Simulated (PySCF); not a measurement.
**One shape, several levels: C2H4O (SMILES C1CO1)**

Aim: a comparison of 5 runs (HF/STO-3G, B3LYP/6-31G*, PBE0/def2-SVP, CCSD/6-31G, CCSD(T)/def2-TZVP) of C2H4O. 

Program for the calculation: PySCF 2.14.0.

### Step 1. The molecule

C2H4O: 7 atoms, total charge 0, spin state singlet. SMILES: `C1CO1`. Geometry: relaxed at PBE0-D4/def2-TZVP.

Bond lengths: C1–C2 1.458 Å, C1–O3 1.416 Å, C2–O3 1.416 Å, C1–H4 1.087 Å, C1–H5 1.087 Å, C2–H6 1.087 Å, C2–H7 1.087 Å. Some angles: C1–C2–O3 59.0°, C2–C1–O3 59.0°, C1–O3–C2 62.0°, C1–C2–H6 119.5°, C1–C2–H7 119.5°, O3–C2–H6 115.3°, O3–C2–H7 115.3°, C2–C1–H4 119.5°, C2–C1–H5 119.5°, O3–C1–H4 115.3°.

### Step 2. Energy and forces at HF/STO-3G (run 1)

input.py reads:

```python
# C1CO1
from pyscf import gto

mol = gto.M(
    atom='''
C     -1.142339    -0.515706    -0.573910
C      1.228322     0.310293     0.561249
O     -0.642318     2.079833    -0.163083
H     -1.170118    -1.104923    -2.541493
H     -2.604798    -1.328666     0.617751
H      1.506112     0.103557     2.586090
H      2.940792     0.327301    -0.573154
''',
    spin=0,
    basis='sto-3g',
    verbose=4,
    max_memory=1860,
    unit='bohr',
    charge=0,
)

mf = mol.RHF()
mf.conv_tol = 1e-10
mf.kernel()
if not mf.converged:
    mf = mf.newton().run(mf.mo_coeff, mf.mo_occ)

e_tot = mf.e_tot
print('Final energy', e_tot)
grad = mf.nuc_grad_method().kernel()
dip = mf.dip_moment()
pop, q = mf.mulliken_pop()
```

Launch:

```sh
OMP_NUM_THREADS=1 python input.py
```

Standard output:

```text
PySCF version 2.14.0

[... 59 lines left out ...]
converged SCF energy = -150.927059505599
Final energy -150.9270595055989
[... 13 lines left out ...]
Dipole moment(X, Y, Z, Debye):  0.42959, -1.36806,  0.09829
[... 27 lines left out ...]
charge of    6H =      0.07562
```

Run time: 0.7 s. Hardware: 1 thread of Arm Neoverse V2, shared host; peak memory 0.12 GiB.

### Step 3. Energy and gradient at B3LYP/6-31G(d) (spherical functions) (run 2)

input.py reads:

```python
# C1CO1
from pyscf import gto, dft

mol = gto.M(
    atom='''
C   -0.604500  -0.272900  -0.303700
C    0.650000   0.164200   0.297000
O   -0.339900   1.100600  -0.086300
H   -0.619200  -0.584700  -1.344900
H   -1.378400  -0.703100   0.326900
H    0.797000   0.054800   1.368500
H    1.556200   0.173200  -0.303300
''',
    charge=0,
    max_memory=1860,
    verbose=3,
    basis='6-31g*',
)

calc0 = dft.RKS(mol)
calc0.xc = 'b3lyp'
calc0.grids.level = 5
calc0.conv_tol = 1e-10
calc0.kernel()
if not calc0.converged:
    calc0 = calc0.newton().run(calc0.mo_coeff, calc0.mo_occ)

e_final = calc0.e_tot
print('Final energy', e_final)
grad = calc0.nuc_grad_method().kernel()
calc0.analyze()
```

Launch:

```sh
OMP_NUM_THREADS=1 python input.py
```

Standard output:

```text
converged SCF energy = -153.782999922548
[... 16 lines left out ...]
MO #5   energy= -0.673325373124763 occ= 2
[... 8 lines left out ...]
MO #14  energy= 0.111319190436078  occ= 0
[... 8 lines left out ...]
MO #23  energy= 0.587640412712317  occ= 0
[... 8 lines left out ...]
MO #32  energy= 0.989898284367751  occ= 0
[... 8 lines left out ...]
MO #41  energy= 2.03031702514869   occ= 0
[... 8 lines left out ...]
MO #50  energy= 2.92111194070669   occ= 0
[... 8 lines left out ...]
Dipole moment(X, Y, Z, Debye):  0.56905, -1.81239,  0.13011
```

It took 7.8 s on 1 thread of Arm Neoverse V2, shared host; peak memory 0.52 GiB.

Run 3 isn't shown in full; the table further down has it.

### Step 4. A single-point energy at CCSD/6-31G (run 4)

calc.py reads:

```python
from pyscf import gto, cc

mol = gto.Mole()
mol.atom = '''
C   -0.604500  -0.272900  -0.303700
C    0.650000   0.164200   0.297000
O   -0.339900   1.100600  -0.086300
H   -0.619200  -0.584700  -1.344900
H   -1.378400  -0.703100   0.326900
H    0.797000   0.054800   1.368500
H    1.556200   0.173200  -0.303300
'''
mol.spin = 0
mol.basis = '6-31g'
mol.max_memory = 1860
mol.verbose = 3
mol.build()

mf = mol.RHF()
mf.conv_tol = 1e-10
mf.kernel()
if not mf.converged:
    mf = mf.newton().run(mf.mo_coeff, mf.mo_occ)

mycc = cc.CCSD(mf, frozen=3)
mycc.kernel()
e_tot = mycc.e_tot
print('E = %.10f Eh' % e_tot)
mf.analyze()
```

Launch:

```sh
OMP_NUM_THREADS=1 python calc.py
```

Standard output:

```text
converged SCF energy = -152.781888327586
E(CCSD) = -153.1076190511119  E_corr = -0.3257307235255447
E = -153.1076190511 Eh
**** MO energy ****
MO #1   energy= -20.5785357824947  occ= 2
MO #2   energy= -11.2931028552931  occ= 2
MO #3   energy= -11.2923126086073  occ= 2
MO #4   energy= -1.44414701905735  occ= 2
MO #5   energy= -0.937011884371756 occ= 2
MO #6   energy= -0.870637632216244 occ= 2
MO #7   energy= -0.718311005952586 occ= 2
MO #8   energy= -0.659765228163216 occ= 2
MO #9   energy= -0.547801440637568 occ= 2
MO #10  energy= -0.546778675564917 occ= 2
MO #11  energy= -0.450771062994501 occ= 2
MO #12  energy= -0.450661987644597 occ= 2
MO #13  energy= 0.241582433387986  occ= 0
MO #14  energy= 0.268317542248905  occ= 0
MO #15  energy= 0.28189913861582   occ= 0
MO #16  energy= 0.290898037147498  occ= 0
MO #17  energy= 0.304730070022215  occ= 0
MO #18  energy= 0.356805040822632  occ= 0
MO #19  energy= 0.445831036183947  occ= 0
MO #20  energy= 0.672779158918209  occ= 0
MO #21  energy= 0.783032972037286  occ= 0
MO #22  energy= 0.806928165280439  occ= 0
MO #23  energy= 0.820286975849638  occ= 0
MO #24  energy= 0.908947536792636  occ= 0
MO #25  energy= 0.960469394902318  occ= 0
MO #26  energy= 1.06325183157746   occ= 0
MO #27  energy= 1.14659734223844   occ= 0
MO #28  energy= 1.19124218563489   occ= 0
MO #29  energy= 1.19593901075508   occ= 0
MO #30  energy= 1.30068796399331   occ= 0
MO #31  energy= 1.30192657357141   occ= 0
MO #32  energy= 1.31418575087632   occ= 0
MO #33  energy= 1.33185937011616   occ= 0
MO #34  energy= 1.65706716844372   occ= 0
MO #35  energy= 2.04289444476635   occ= 0
 ** Mulliken atomic charges  **
charge of    0C =     -0.01504
charge of    1C =     -0.01502
charge of    2O =     -0.43445
charge of    3H =      0.11614
charge of    4H =      0.11613
charge of    5H =      0.11612
charge of    6H =      0.11612
Dipole moment(X, Y, Z, Debye):  0.83914, -2.67243,  0.19191
```

Run time: 1 s. Hardware: 1 thread of Arm Neoverse V2, shared host; peak memory 0.13 GiB.

### Step 5. A single-point energy at CCSD(T)/def2-TZVP (run 5)

input.py reads:

```python
from pyscf import gto, scf, cc

molecule = gto.M(
    atom='''
C     -1.142339    -0.515706    -0.573910
C      1.228322     0.310293     0.561249
O     -0.642318     2.079833    -0.163083
H     -1.170118    -1.104923    -2.541493
H     -2.604798    -1.328666     0.617751
H      1.506112     0.103557     2.586090
H      2.940792     0.327301    -0.573154
''',
    unit='bohr',
    max_memory=1860,
    basis='def2-tzvp',
    verbose=3,
    charge=0,
)

mf = scf.RHF(molecule)
mf.conv_tol = 1e-10
mf.kernel()
if not mf.converged:
    mf = mf.newton().run(mf.mo_coeff, mf.mo_occ)

mycc = cc.CCSD(mf, frozen=3)
mycc.kernel()
e_t = mycc.ccsd_t()
etot = mycc.e_tot + e_t
print(f'total energy: {etot:.8f} hartree')
mf.analyze()
```

Launch:

```sh
OMP_NUM_THREADS=1 python input.py
```

Standard output:

```text
converged SCF energy = -152.931227478349
[... 20 lines left out ...]
MO #17  energy= 0.238055826738972  occ= 0
[... 19 lines left out ...]
MO #37  energy= 1.00979508923144   occ= 0
[... 19 lines left out ...]
MO #57  energy= 2.08678247350972   occ= 0
[... 19 lines left out ...]
MO #77  energy= 3.14837276998041   occ= 0
[... 19 lines left out ...]
MO #97  energy= 4.63035168448965   occ= 0
[... 19 lines left out ...]
MO #117 energy= 45.3503258634349   occ= 0
[... 8 lines left out ...]
Dipole moment(X, Y, Z, Debye):  0.64683, -2.06009,  0.14792
```

It took 78 s on 1 thread of Arm Neoverse V2, shared host; peak memory 1.6 GiB.

### Step 6. All runs side by side

```
run                               level  integration grid      task  energy (Eh)  dipole moment (D) of the reference  HOMO energy (eV)  LUMO energy (eV)  wall time
  1                           HF/STO-3G                 –  gradient  -150.927060                                1.44             -9.94             12.58      0.7 s
  2  B3LYP/6-31G* (spherical functions)                 5  gradient  -153.783000                                1.90             -7.26              2.90      7.8 s
  3                       PBE0/def2-SVP                 5  gradient  -153.496766                                1.93             -7.72              2.29      9.6 s
  4                          CCSD/6-31G                 –    energy  -153.107619                                2.81            -12.26              6.57        1 s
  5                   CCSD(T)/def2-TZVP                 –    energy  -153.536769                                2.16            -12.28              4.37       78 s
```

### Step 7. What came out

| quantity | value |
| --- | --- |
| run 5: total energy | -153.53677 Eh |
| run 5: dipole moment (Hartree–Fock density) | 2.16 D |
| run 5: HOMO energy (Hartree–Fock orbitals) | -12.28 eV |
| run 5: LUMO energy (Hartree–Fock orbitals) | 4.37 eV |
| run 5: HOMO–LUMO gap (Hartree–Fock orbitals) | 16.66 eV |
| run 5: correlation energy (3 core orbitals frozen) | -605.5 mEh |
| run 5: (T) correction | -23.17 mEh |
| run 5: T1 diagnostic | 0.011 |

In words: Over runs 1, 2, 3 the dipole moment (its size) runs from 1.44 D (HF/STO-3G) to 1.93 D (PBE0/def2-SVP). The two ends differ in method and basis. Over runs 1, 2, 3 the HOMO–LUMO gap runs from 10.01 eV (PBE0/def2-SVP) to 22.52 eV (HF/STO-3G). Totals of different functionals can't be ranked against each other. In run 1 the basis is minimal, so the values are rough. All runs together took 97 s, the longest 78 s.
